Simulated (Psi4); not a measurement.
# C2F2 (SMILES FC#CF) at DSD-PBEP86/cc-pVTZ (density fitting for correlation), part 2 of 2

Psi4 1.11. The steps go on from the part before.

### 3 The doublet cation at the same level

Contents of run.py:

```python
import psi4

psi4.set_memory('1600 MB')
psi4.set_num_threads(1)
psi4.core.set_output_file('c2f2.out', False)

molecule = psi4.geometry("""
1 2
F     -0.136400     0.128000     1.852800
C     -0.033700     0.030200     0.583200
C      0.061400    -0.060400    -0.593400
F      0.164100    -0.158200    -1.863000
symmetry c1
""")

options = {'basis': 'cc-pVTZ', 'reference': 'uks', 'puream': True, 'e_convergence': 1e-09, 'd_convergence': 1e-08, 'scf_type': 'pk', 'dft_radial_points': 99, 'dft_spherical_points': 590, 'num_frozen_docc': 4, 'maxiter': 200}
psi4.set_options(options)

e_tot, wfn = psi4.energy('dsd-pbep86', molecule=molecule, return_wfn=True)
print('E =', round(e_tot, 9))
```

On the command line:

```
python run.py
```

c2f2.out:

```text
=> Loading Basis Set <=

    Name: CC-PVTZ
    Role: ORBITAL
    Keyword: BASIS

         ---------------------------------------------------------
                                   SCF
                              UKS Reference
                        1 Threads,   1525 MiB Core
         ---------------------------------------------------------

  ==> Geometry <==

    Molecular point group: c1
    Full point group: S2

    Geometry (in Angstrom), charge = 1, multiplicity = 2:

       Center              X                  Y                   Z               Mass
    ------------   -----------------  -----------------  -----------------  -----------------
         F            0.000040077165     0.000013538551     1.869450475597    18.998403162730
         C            0.000040077165     0.000013538551     0.591954373842    12.000000000000
         C           -0.000040077165    -0.000013538551    -0.591954373842    12.000000000000
         F           -0.000040077165    -0.000013538551    -1.869450475597    18.998403162730

  Running in c1 symmetry.

  Rotational constants: A = 893794094.21657  B =      0.11939  C =      0.11939 [cm^-1]
  Rotational constants: A = 26795272845106.96484  B =   3579.10070  C =   3579.10070 [MHz]
  Nuclear repulsion =   95.510996951943397

  Charge       = 1
  Multiplicity = 2
  Electrons    = 29
  Nalpha       = 15
  Nbeta        = 14

  ==> Algorithm <==

  SCF Algorithm Type is PK.
  DIIS enabled.
  MOM disabled.
  Fractional occupation disabled.
  Guess Type is SAD.
  Energy threshold   = 1.00e-09
  Density threshold  = 1.00e-08
  Integral threshold = 1.00e-12

  ==> Primary Basis <==

  Basis Set: CC-PVTZ
    Blend: CC-PVTZ
    Number of shells: 40
    Number of basis functions: 120
    Number of Cartesian functions: 140
    Spherical Harmonics?: true
    Max angular momentum: 3

  ==> DFT Potential <==

   => LibXC <=

    Version 7.1.2

   => Composite Functional: DSD-PBEP86 <=

    DSD-PBEP86 SCS Double Hybrid XC Functional (not dispersion corrected)

    Deriv               =              1
    GGA                 =           TRUE
    Meta                =          FALSE

    Exchange Hybrid     =           TRUE
    MP2 Hybrid          =           TRUE

   => Exchange Functionals <=

    0.2800     XC_GGA_X_PBE

   => Exact (HF) Exchange <=

    0.7200               HF

   => Correlation Functionals <=

    0.4400     XC_GGA_C_P86

   => MP2 Correlation <=

    MP2 SCS Hybrid      =           TRUE
    MP2 OS Alpha        =       0.510000
    MP2 SS Alpha        =       0.360000

   => LibXC Density Thresholds  <==

    XC_GGA_C_P86:  1.00E-15
    XC_GGA_X_PBE:  1.00E-15

   => Molecular Quadrature <=

    Radial Scheme          =       TREUTLER
    Pruning Scheme         =           NONE
    Nuclear Scheme         =       TREUTLER

    Blocking Scheme        =         OCTREE
    BS radius alpha        =              1
    Pruning alpha          =              1
    Radial Points          =             99
    Spherical Points       =            590
    Total Points           =         223764
    Total Blocks           =           1722
    Max Points             =            256
    Max Functions          =            112
    Weights Tolerance      =       1.00E-15

  ==> Integral Setup <==

  Using in-core PK algorithm.
   Calculation information:
      Number of atoms:                   4
      Number of AO shells:              40
      Number of primitives:            104
      Number of atomic orbitals:       140
      Number of basis functions:       120

      Integral cutoff                 1.00e-12
      Number of threads:                 1

  Performing in-core PK
  Using 52714860 doubles for integral storage.
  We computed 295589 shell quartets total.
  Whereas there are 336610 unique shell quartets.

  ==> DiskJK: Disk-Based J/K Matrices <==

    J tasked:                  Yes
    K tasked:                  Yes
    wK tasked:                  No
    Memory [MiB]:             1029
    Schwarz Cutoff:          1E-12

  Cached 16.7% of DFT collocation blocks in 0.100 [GiB].

  Minimum eigenvalue in the overlap matrix is 3.3425847996E-04.
  Reciprocal condition number of the overlap matrix is 7.1336972498E-05.
    Using symmetric orthogonalization.

  ==> Pre-Iterations <==

  SCF Guess: Superposition of Atomic Densities via on-the-fly atomic UHF (no occupation information).

   -------------------------
    Irrep   Nso     Nmo
   -------------------------
     A        120     120
   -------------------------
    Total     120     120
   -------------------------

  ==> Iterations <==

                        Total Energy        Delta E     RMS |[F,P]|

   @UKS iter SAD:  -274.55758375150850   -2.74558e+02   0.00000e+00
   @UKS iter   1:  -274.61772730745651   -6.01436e-02   2.36022e-03 ADIIS/DIIS
   @UKS iter   2:  -274.65287979477364   -3.51525e-02   6.07042e-04 ADIIS/DIIS
   @UKS iter   3:  -274.65574395675122   -2.86416e-03   2.09577e-04 ADIIS/DIIS
   @UKS iter   4:  -274.65644973740893   -7.05781e-04   1.19405e-04 ADIIS/DIIS
   @UKS iter   5:  -274.65663506871158   -1.85331e-04   7.27152e-05 DIIS
   @UKS iter   6:  -274.65673037968844   -9.53110e-05   2.58854e-05 DIIS
   @UKS iter   7:  -274.65675079267567   -2.04130e-05   6.93522e-06 DIIS
   @UKS iter   8:  -274.65675178799677   -9.95321e-07   1.96731e-06 DIIS
   @UKS iter   9:  -274.65675186003517   -7.20384e-08   6.42648e-07 DIIS
   @UKS iter  10:  -274.65675186857300   -8.53782e-09   1.56020e-07 DIIS
   @UKS iter  11:  -274.65675186907640   -5.03405e-10   2.58954e-08 DIIS
   @UKS iter  12:  -274.65675186908663   -1.02318e-11   5.32868e-09 DIIS
  Energy and wave function converged.

  ==> Post-Iterations <==

   Electrons on quadrature grid:
      Nalpha   =   14.9999999619 ; deviation = -3.813e-08
      Nbeta    =   13.9999999652 ; deviation = -3.476e-08
      Ntotal   =   28.9999999271 ; deviation = -7.289e-08

   @Spin Contamination Metric:   3.960083975E-03
   @S^2 Expected:                7.500000000E-01
   @S^2 Observed:                7.539600840E-01
   @S   Expected:                5.000000000E-01
   @S   Observed:                5.000000000E-01

    Orbital Energies [Eh]
    ---------------------

    Alpha Occupied:

       1A    -26.136229     2A    -26.136227     3A    -11.361827
       4A    -11.357950     5A     -1.876937     6A     -1.874563
       7A     -1.382989     8A     -1.103134     9A     -1.072448
      10A     -1.013986    11A     -0.995951    12A     -0.977567
      13A     -0.965935    14A     -0.767510    15A     -0.730622

    Alpha Virtual:

      16A     -0.162989    17A     -0.160762    18A     -0.131594
      19A     -0.109626    20A      0.078351    21A      0.093926
      22A      0.101395    23A      0.183301    24A      0.201136
      25A      0.212316    26A      0.291016    27A      0.329710
      28A      0.330963    29A      0.346758    30A      0.563198
      31A      0.645664    32A      0.648692    33A      0.648871
      34A      0.656208    35A      0.729432    36A      0.735896
      37A      0.749488    38A      0.756367    39A      0.763392
      40A      0.885998    41A      1.117158    42A      1.133304
      43A      1.158803    44A      1.402106    45A      1.668606
      46A      1.722903    47A      1.728873    48A      1.729554
      49A      1.752411    50A      1.806901    51A      1.893953
      52A      1.894081    53A      2.055185    54A      2.077342
      55A      2.176064    56A      2.280019    57A      2.280032
      58A      2.331857    59A      2.348607    60A      2.418193
      61A      2.419181    62A      2.466561    63A      2.496269
      64A      2.518418    65A      2.546089    66A      2.595300
      67A      2.611795    68A      2.679699    69A      2.715108
      70A      2.715131    71A      2.786161    72A      2.786935
      73A      2.827011    74A      2.827242    75A      3.058639
      76A      3.076963    77A      3.189390    78A      3.540106
      79A      3.540191    80A      3.751548    81A      3.771904
      82A      3.857811    83A      4.358504    84A      4.544530
      85A      4.563399    86A      4.770404    87A      4.871460
      88A      4.884507    89A      5.343850    90A      5.364694
      91A      5.432036    92A      6.338404    93A      6.672228
      94A      6.841371    95A      6.841371    96A      6.844176
      97A      6.844176    98A      6.930231    99A      6.930289
     100A      7.068986   101A      7.068992   102A      7.481691
     103A      7.491566   104A      7.541544   105A      8.029142
     106A      8.039699   107A      8.040199   108A      8.323633
     109A      8.323635   110A      8.365173   111A      8.365190
     112A      8.907979   113A      8.917627   114A      8.958325
     115A      8.967752   116A      9.112960   117A      9.364389
     118A     12.076525   119A     12.517371   120A     16.536970

    Beta Occupied:

       1A    -26.131724     2A    -26.131723     3A    -11.352790
       4A    -11.349375     5A     -1.865998     6A     -1.864316
       7A     -1.315830     8A     -1.095946     9A     -1.069335
      10A     -0.990595    11A     -0.962411    12A     -0.950378
      13A     -0.932152    14A     -0.717118

    Beta Virtual:

      15A     -0.407411    16A     -0.137529    17A     -0.121972
      18A     -0.098609    19A     -0.064833    20A      0.096875
      21A      0.108688    22A      0.110001    23A      0.190256
      24A      0.214494    25A      0.220790    26A      0.305408
      27A      0.350180    28A      0.362922    29A      0.364281
      30A      0.563743    31A      0.658029    32A      0.660975
      33A      0.661438    34A      0.663734    35A      0.741238
      36A      0.753128    37A      0.757778    38A      0.764595
      39A      0.768923    40A      0.900570    41A      1.135432
      42A      1.140361    43A      1.165937    44A      1.406775
      45A      1.676852    46A      1.739891    47A      1.740248
      48A      1.758925    49A      1.774964    50A      1.822129
      51A      1.901691    52A      1.901907    53A      2.081418
      54A      2.082166    55A      2.187377    56A      2.308705
      57A      2.309092    58A      2.349980    59A      2.350191
      60A      2.449865    61A      2.451196    62A      2.469111
      63A      2.512632    64A      2.549131    65A      2.553310
      66A      2.613898    67A      2.614218    68A      2.683718
      69A      2.736999    70A      2.737383    71A      2.810515
      72A      2.812039    73A      2.852857    74A      2.854520
      75A      3.079597    76A      3.079726    77A      3.196362
      78A      3.559373    79A      3.560769    80A      3.773359
      81A      3.774876    82A      3.867942    83A      4.363772
      84A      4.566487    85A      4.568740    86A      4.781554
      87A      4.887100    88A      4.889614    89A      5.365256
      90A      5.367508    91A      5.444004    92A      6.341807
      93A      6.676503    94A      6.847855    95A      6.847856
      96A      6.850668    97A      6.850670    98A      6.934079
      99A      6.934128   100A      7.073170   101A      7.073233
     102A      7.489275   103A      7.491868   104A      7.543819
     105A      8.036830   106A      8.039981   107A      8.041937
     108A      8.335913   109A      8.335972   110A      8.377373
     111A      8.377433   112A      8.918079   113A      8.918180
     114A      8.968090   115A      8.968148   116A      9.115487
     117A      9.367512   118A     12.082814   119A     12.522226
     120A     16.544055

    Final Occupation by Irrep:
              A
    DOCC [    14 ]
    SOCC [     1 ]
    NA   [    15 ]
    NB   [    14 ]

  @UKS Final Energy:  -274.65675186908663

   => Energetics <=

    Nuclear Repulsion Energy =             95.5109969519433974
    One-Electron Energy =                -559.4936732263547583
    Two-Electron Energy =                 198.2234765745641312
    DFT Exchange-Correlation Energy =      -8.8975521692394075
    Empirical Dispersion Energy =           0.0000000000000000
    VV10 Nonlocal Energy =                  0.0000000000000000
    Total Energy =                       -274.6567518690866336

  UHF NO Occupations:
  HONO-2 :   13  A 1.9995104
  HONO-1 :   14  A 1.9992299
  HONO-0 :   15  A 1.0000000
  LUNO+0 :   16  A 0.0007701
  LUNO+1 :   17  A 0.0004896
  LUNO+2 :   18  A 0.0003366
  LUNO+3 :   19  A 0.0002646

Computation Completed

Properties will be evaluated at   0.000000,   0.000000,   0.000000 [a0]

Properties computed using the SCF density matrix

 Multipole Moments:

 ------------------------------------------------------------------------------------
     Multipole            Electronic (a.u.)      Nuclear  (a.u.)        Total (a.u.)
 ------------------------------------------------------------------------------------

 L = 1.  Multiply by 2.5417464519 to convert [e a0] to [Debye]
 Dipole X            :          0.0000000            0.0000000            0.0000000
 Dipole Y            :         -0.0000000           -0.0000000           -0.0000000
 Dipole Z            :          0.0000000           -0.0000000            0.0000000
 Magnitude           :                                                    0.0000000

 ------------------------------------------------------------------------------------

	total time  =         27 seconds =       0.45 minutes

   => Loading Basis Set <=

    Name: (CC-PVTZ AUX)
    Role: RIFIT
    Keyword: DF_BASIS_MP2

	 --------------------------------------------------------
	                          DF-MP2
	      2nd-Order Density-Fitted Moller-Plesset Theory
	              UMP2 Wavefunction,   1 Threads

	 --------------------------------------------------------

	 --------------------------------------------------------
	                 NBF =   120, NAUX =   324
	 --------------------------------------------------------
	   CLASS    FOCC     OCC    AOCC    AVIR     VIR    FVIR
	   ALPHA       4      15      11     105     105       0
	    BETA       4      14      10     106     106       0
	 --------------------------------------------------------

	-----------------------------------------------------------
	 ==================> DF-MP2 Energies <====================
	-----------------------------------------------------------
	 Reference Energy          =    -274.6567518690866336 [Eh]
	 Singles Energy            =      -0.0000000000000000 [Eh]
	 Same-Spin Energy          =      -0.2210653377095360 [Eh]
	 Opposite-Spin Energy      =      -0.6114112303056916 [Eh]
	 Correlation Energy        =      -0.8324765680152275 [Eh]
	 Total Energy              =    -275.4892284371018718 [Eh]
	-----------------------------------------------------------
	 ================> DF-SCS-MP2 Energies <==================
	-----------------------------------------------------------
	 SCS Same-Spin Scale       =       0.3600000000000000 [-]
	 SCS Opposite-Spin Scale   =       0.5100000000000000 [-]
	 SCS Same-Spin Energy      =      -0.0795835215754330 [Eh]
	 SCS Opposite-Spin Energy  =      -0.3118197274559027 [Eh]
	 SCS Correlation Energy    =      -0.8073819222700085 [Eh]
	 SCS Total Energy          =    -275.4641337913566304 [Eh]
	-----------------------------------------------------------

    DSD-PBEP86 Energy Summary
    -------------------------
    DFT Reference Energy                  =  -274.6567518690866336
    Scaled MP2 Correlation                =    -0.3914032490313357
    @Final double-hybrid DFT total energy =  -275.0481551181179611

	total time  =          1 seconds =       0.02 minutes
```

Standard output:

```text
E = -275.048155118
```

It took 30 s on 1 thread of Intel Xeon Platinum 8488C (Sapphire Rapids), shared host; peak memory 0.74 GiB.

### 4 Outcome

What follows sums up all 2 parts.

Level: DSD-PBEP86/cc-pVTZ (density fitting for correlation), 4 core orbitals frozen.

| quantity | value |
| --- | --- |
| singlet C2F2: total energy | -275.46283 Eh |
| singlet C2F2: HOMO energy (SCF part's orbitals) | -10.40 eV |
| singlet C2F2: LUMO energy (SCF part's orbitals) | 3.85 eV |
| singlet C2F2: HOMO–LUMO gap (SCF part's orbitals) | 14.25 eV |
| doublet cation: total energy | -275.04816 Eh |
| doublet cation: HOMO energy (SCF part's orbitals) (highest over α and β) | -19.51 eV |
| doublet cation: LUMO energy (SCF part's orbitals) (lowest over α and β) | -11.09 eV |
| doublet cation: ⟨S²⟩ | 0.754 |
| vertical ionisation energy (to the doublet cation) | 11.284 eV |

In words: Removing an electron at fixed nuclei costs 11.28 eV (260 kcal/mol). −ε(HOMO) before ionisation, 10.40 eV, is 0.88 eV below this ionisation energy.
